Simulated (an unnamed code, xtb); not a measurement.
**C2H3F2: 3 structures ranked**

3 gas-phase structures of C2H3F2, found in a search over its isomers (lower ones may exist). Each was relaxed with GFN2-xTB; where two conformers were screened, the lower at r2SCAN-D4/def2-SVP is listed:

A. `F[CH]CF`, a doublet
B. `[CH2]C(F)F`, a doublet
C. `C[C](F)F`, a doublet

Which do you expect lowest at r2SCAN-D4/def2-SVP, and how would the others follow?

Calculated order at r2SCAN-D4/def2-SVP: C (0.0), B (19.3), A (56.9) kJ/mol.

Energies above the lowest of each column, in kJ/mol; the last columns are at PBE-D3(BJ)/def2-SVP geometries:

```tsv
structure	GFN2-xTB	HF/STO-3G	r2SCAN-D4/def2-SVP	PBE-D3(BJ)/def2-SVP	CCSD(T)/def2-SVP + ΔMP2/def2-TZVPP
C	0.0	0.0	0.0	0.0	0.0
B	38.6	70.5	19.3	37.3	19.3
A	32.7	73.1	56.9	60.3	48.5
```

Every level run on C puts it lowest or level with the lowest. Flexible structures stand in one conformer each, not always the lowest. Open shells are spin-unrestricted. ΔMP2 is the change of the MP2 energy from the smaller to the larger basis.

Programs: unnamed code, xtb 6.7.1.

Wall times with 7 atoms in the input: unnamed code (18 runs), 0.39 s to 2.7 min each. They ran on one thread of Intel Xeon at 2.5 GHz (Skylake/Cascade Lake). The hosts were shared, and the unnamed code was a development build.
